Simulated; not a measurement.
Reactions of `C=C1CCC1=C`.

Isolated molecules relaxed with PBE0-D4/def2-TZVP; ΔE leaves out vibrations. CCSD(T)/CBS is the MP2 limit (def2-TZVPP, def2-QZVPP) plus CCSD(T) − MP2 in def2-TZVPP, frozen cores. This one scheme is used for every species, atoms too. DFT in def2-TZVPP. No spin–orbit coupling; open shells (•) take unrestricted orbitals. Spin–orbit coupling would lower the free atoms: a little for C.

| reaction | PBE0-D4 (kJ/mol) | CCSD(T)/CBS(def2) (kJ/mol) |
| --- | --- | --- |
| `C=C1CCC1=C` → `C1CC2=C1CC2` | 160 | 167 |
| `C=C1CCC1=C` → `C1=C[C@H]2C[C@H]2C1` | -68 | -61 |
| `C=C1CCC1=C` → `C=C1C=CCC1` | -102 | -104 |
| `C=C1CCC1=C` → `CC=C=C=CC` | 54 | 52 |
| `C=C1CCC1=C` → `CC1C=CC=C1` | -97 | -104 |
| `C=C1CCC1=C` → 6 C• + 8 H• | 6158 | 6059 |

Largest T1 diagnostic: 0.013, for `CC=C=C=CC`.

Wall times of runs on species here: CCSD(T)/def2-TZVPP single point (6 runs), 16 s to 24 min each. They ran on 2 to 4 threads of various AMD EPYC, Arm Neoverse and Intel Xeon processors, plus one NVIDIA H100 GPU for one of the runs. Shared hosts and GPUs; development build.
